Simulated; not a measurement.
# U-r2SCAN0/3-21G run of Si2 (disilicon)

Aim: the vertical electron affinity of Si2 (disilicon) at U-r2SCAN0/3-21G, from 2 runs. 

The results are computed with an electronic-structure code.

65 further runs of the same task are left out: 32 that didn't finish, 33 set aside as unsound or not needed.

### Step 1. The structure to begin with

Si2: 2 atoms, total charge 0, spin state triplet. As SMILES, `[Si]=[Si]`. The coordinates come from a GFN2-xTB relaxation.

Bond lengths: Si1–Si2 2.174 Å.

### Step 2. A single-point energy at U-r2SCAN0/3-21G

in.yaml reads:

```yaml
crystal:
  periodic: [false, false, false]
  atoms:
    - {symbol: Si, position_ang: [0.000000, 0.000000, 0.000000]}
    - {symbol: Si, position_ang: [0.000000, 0.000000, 2.174210]}
basis:
  gaussian: {orbitals: 3-21G.json}
magnetization: {spin_polarized: true, initial_magnetization: 2}
hamiltonian: {xc: {name: r2SCAN0}}
accuracy: high
```

The basis set 3-21G is read from a file made from the Basis Set Exchange's data (not shown).

The run is started by

```console
$ dft run in.yaml --threads 1 --pin off --max-ram 2610MiB --events-out events.jsonl --progress --plain --runs-dir runs
```

The log of the run:

```text
Warning: RAYON_NUM_THREADS=1 ignored (pool sized by the plan → 1); use --threads N
Functional definition: r2SCAN0
  name "r2SCAN0"
  parameter a = 0.25
  parameter k0 = 0.174
  parameter k1 = 0.065
  parameter a1 = 4.9479
  exchange = (1 - a)*r2scan_x(k0 = k0, k1 = k1, a1 = a1) + a*exact_x
  correlation = r2scan_c
528 factors; integrals over basis functions are off by at most 2.8e-9 eV
mean field evaluation 1: about -15665.6729 eV, gradient 1.9e0 eV
mean field evaluation 2: about -15665.7231 eV, gradient 6.0e-1 eV
mean field evaluation 4: about -15665.7253 eV, gradient 1.8e-1 eV
mean field evaluation 8: about -15665.7258 eV, gradient 1.3e-3 eV
mean field evaluation 16: about -15665.7258 eV, gradient 6.9e-7 eV
mean field -15665.72584847 eV, -575.7048063208 hartree, gradient 6.6e-9 eV, S^2 2.005296; 2 other end points of the search recorded, 0 dependent functions left out
reference -15665.72584988 eV, -575.7048063726 hartree; 15, 13 occupied and 11, 13 virtual orbitals, 528 factors
Total energy: -15665.72584988 eV, -575.7048063726 hartree
```

It took 9.3 s on 1 thread of Arm Neoverse V1, shared host; peak memory 0.19 GiB.

### Step 3. The doublet anion at the same level

run.yaml reads:

```yaml
crystal:
  periodic: [false, false, false]
  atoms:
    - {symbol: Si, position_ang: [0.000000, 0.000000, 0.000000]}
    - {symbol: Si, position_ang: [0.000000, 0.000000, 2.174210]}
basis:
  gaussian: {orbitals: 3-21G.json}
total_charge: -1
magnetization: {spin_polarized: true, initial_magnetization: 1}
hamiltonian: {xc: {name: r2SCAN0}}
accuracy: high
```

The basis set 3-21G is read from a file made from the Basis Set Exchange's data (not shown).

The run is started by

```console
$ dft run run.yaml --threads 1 --pin off --max-ram 2610MiB --events-out events.jsonl --progress --plain --runs-dir runs
```

The log of the run (excerpt; [...] marks lines left out):

```text
Warning: RAYON_NUM_THREADS=1 ignored (pool sized by the plan → 1); use --threads N
[... 8 set-up lines as earlier in the session ...]
528 factors; integrals over basis functions are off by at most 2.8e-9 eV
mean field evaluation 1: about -15667.7079 eV, gradient 3.6e0 eV
mean field evaluation 2: about -15667.8263 eV, gradient 1.5e0 eV
mean field evaluation 4: about -15667.8451 eV, gradient 1.8e-1 eV
mean field evaluation 8: about -15667.8464 eV, gradient 5.3e-3 eV
mean field evaluation 16: about -15667.8464 eV, gradient 2.7e-7 eV
mean field evaluation 32: about -15667.8422 eV, gradient 1.5e-1 eV
mean field -15667.84635835 eV, -575.7827336218 hartree, gradient 5.7e-9 eV, S^2 0.758227; 2 other end points of the search recorded, 0 dependent functions left out
reference -15667.84635975 eV, -575.7827336732 hartree; 15, 14 occupied and 11, 12 virtual orbitals, 528 factors
Total energy: -15667.84635975 eV, -575.7827336732 hartree
```

Wall time 13 s (1 thread of Arm Neoverse V1, shared host); peak memory 0.2 GiB.

### Step 4. Results

At U-r2SCAN0/3-21G:

```
                                         quantity          value
                        triplet Si2: total energy  -575.70481 Eh
                                triplet Si2: ⟨S²⟩          2.005
                      doublet anion: total energy  -575.78273 Eh
                              doublet anion: ⟨S²⟩          0.758
vertical electron affinity (to the doublet anion)       2.121 eV
```

At fixed nuclei the extra electron is bound by 2.12 eV (49 kcal/mol).
